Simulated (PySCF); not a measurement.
Match the calculated data to a structure.

All candidates are C5H8O.

| technique | computed result |
| --- | --- |
| Rotational structure | rotational constants A, B, C: 4.783, 2.801, 2.744 GHz [GFN2-xTB] |
| Polarisability | 63.4 au [wB97X-D/def2-SVPD] |
| UV, strongest line | among the 8 lowest singlet transitions: S5 at 7.77 eV (160 nm, f = 0.057) [TDDFT wB97X-D/def2-SVPD] |
| Dipole | 1.41 D [wB97X-D/def2-SVPD] |
| UV, first state | lowest singlet excitation: 6.61 eV (188 nm, f = 0.000) [TDDFT wB97X-D/def2-SVPD] |
| Triplet | lowest triplet excitation (Tamm–Dancoff): 5.59 eV [TDA wB97X-D/def2-SVPD] |

Gas-phase values; electronic properties from PySCF, density fitting. Levels stand in brackets. The structure is a single GFN2-xTB conformer in the gas phase; no vibrational or solvent corrections.

Question: Which candidate is it?
A. `C#CCCCO`
B. `C#CC(C)(C)O`
C. `C/C=C(/C)C=O`

Answer: B. It is `C#CC(C)(C)O`. Numbering: `[CH:1]#[C:2][C:3]([CH3:4])([CH3:5])[OH:6]`. Its formula, C5H8O, gives 2 degrees of unsaturation: 0 rings and 2 π bonds in the structure found. By its constants the optimised geometry is a nearly prolate symmetric top.

The others, at the same levels:
- `C#CCCCO` fails: its computed lowest singlet excitation is 6.80 eV (182 nm, f = 0.000) (against 6.61 eV), rotational constant A is 16.076 GHz (against 4.783 GHz) and smallest rotational constant is 1.274 GHz (against 2.744 GHz).
- `C/C=C(/C)C=O` fails: its computed lowest singlet excitation is 3.65 eV (339 nm, f = 0.001) (against 6.61 eV), lowest triplet excitation (Tamm–Dancoff) is 3.16 eV (against 5.59 eV) and rotational constant A is 4.452 GHz (against 4.783 GHz).

Each candidate is one conformer, not necessarily the lowest. The conformers computed, where there is a choice (atom-mapped SMILES and torsion angles):
- `[CH:1]#[C:2][C:3]([CH3:4])([CH3:5])[OH:6]`: H–O6–C3–C2 57°
- `[CH:1]#[C:2][CH2:3][CH2:4][CH2:5][OH:6]`: C2–C3–C4–C5 -179°, C3–C4–C5–O6 -175°, H–O6–C5–C4 -57°
- `[CH3:1]/[CH:2]=[C:3](/[CH3:4])[CH:5]=[O:6]`: C2–C3–C5–O6 -7°

Cost: 3 timed runs behind this (TDDFT wB97X-D/def2-SVPD; inputs of 14 atoms) needed 25 to 51 s of wall time each, on one thread (processor not recorded).
